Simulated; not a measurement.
in.yaml

```yaml
crystal:
  periodic: [false, false, false]
  atoms:
    - {symbol: Ti, position_ang: [0.000000, 0.000000, 0.000000]}
    - {symbol: N, position_ang: [0.000000, 0.000000, 4.057000]}
basis:
  gaussian: {orbitals: cc-pVDZ}
total_charge: 1
magnetization: {spin_polarized: false}
correlation: {method: ccsd_t, frozen_orbitals: {Ti: 9}}
```

```sh
$ dft run in.yaml --threads 1 --pin off --events-out ev --progress --plain --max-ram 2393MiB
```

Task: One thing in this input was set wrong on purpose, beside settings that are merely unusual. What is the gravest fault, and what does the program do?

Result: Wrong frozen-orbital counts. How the run ends: refused.
```
Error: "frozen_orbitals" has no count for N
```

Cost: the CCSD(T)/cc-pVDZ run behind this (2 atoms in its input) lasted 0.06 s of wall time on one thread of Arm Neoverse V1. The host was shared, and the program was a development build.
